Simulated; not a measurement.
The O1–H2 bond of OH is stretched (multiplicity 2).


Cores are frozen in the correlated methods.

Codes used: unnamed code (Gaussian basis) for Hartree–Fock, density functionals and correlated methods. Each number belongs to the level named beside it.

Energies above the point at 0.977 Å (the B3LYP-D3(BJ) bond length), FCI/cc-pVDZ (kcal/mol): 7.15 at 0.879 Å; 3.94 at 1.074 Å; 94.38 at 3.907 Å.

Question: Take the last value as the depth D of a Morse curve D(1 − e^(−a(R − R₀)))², fit a and R₀ to the two near points, and test it at 1.319 and 1.709 Å.

Answer: 
With D = 94.4, both near points (counted from the curve's value at 0.977 Å) are met by a = 2.42 Å⁻¹ and R₀ = 0.980 Å, so k = 2Da² = 1102 kcal/(mol Å²). The curve then gives 29.5 and 64.8 kcal/mol; the level itself gives 30.7 and 70.0, so Morse is off by -1.2 and -5.2.

The program is an electronic-structure code.
